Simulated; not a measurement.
Calculated with an electronic-structure code (gas phase, PBE0-D4/def2-TZVP geometries, no zero-point term in ΔE). CCSD(T)/CBS adds triple-zeta CCSD(T) − MP2 to the extrapolated MP2 energy (def2 sets, frozen cores). This one scheme is used for every species. Functionals use def2-TZVPP. Each species was taken in one conformer, which may not be the lowest.

Reaction (formal hydrolysis of a C–C bond): `N#CC1CC1` + H₂O → `OC1CC1` + `C#N`

```csv
species,r2SCANh energy (Eh)
`N#CC1CC1`,-210.08090
H₂O,-76.41862
`OC1CC1`,-193.06937
`C#N`,-93.39789
```

Task: Work out ΔE.

Result: ΔE = (-193.06937) + (-93.39789) − (-210.08090) − (-76.41862) = 0.03226 Eh = +84.7 kJ/mol. CCSD(T)/CBS gives +84.4 kJ/mol.

Task: What do rigid-rotor, harmonic-oscillator terms from PBE0-D4/def2-TZVP frequencies (298.15 K, 1 bar) make of the CCSD(T)/CBS value? (An estimate is asked.)

Result: the program gave: ΔZPE = +0.9 kJ/mol, ΔH = +83.3 kJ/mol, ΔS = -3 J/(mol·K), ΔG = +84.1 kJ/mol.

Largest T1 diagnostic among the species: 0.014.

At CCSD(T), def2-SVP lies −18.2 kJ/mol from the extrapolated value and def2-TZVPP −3.7 kJ/mol. Leaving LDA and LC-ωPBE aside and taking each functional with its dispersion term where it has one, the values, not all of them listed here, spread over 10.0 kJ/mol, from ωB97X-V to PBE-QIDH. In def2-TZVPP, CCSD(T) changes the Hartree–Fock value by +4.5 kJ/mol (the triples alone add +1.0 kJ/mol) and MP2 changes it by +14.0 kJ/mol.

Wall times of runs on species here (3 to 10 atoms): PBE0-D4/def2-TZVPP single point (4 runs), 0.2 to 1.5 s each; PBE0-D4/def2-TZVP vibrational analysis (4 runs), 0.8 to 76 s each. They ran on 2 to 4 threads of Arm Neoverse V2 or Intel Xeon Platinum 8488C (where recorded). Some hosts were shared, so the times are rough. The program was a development build.
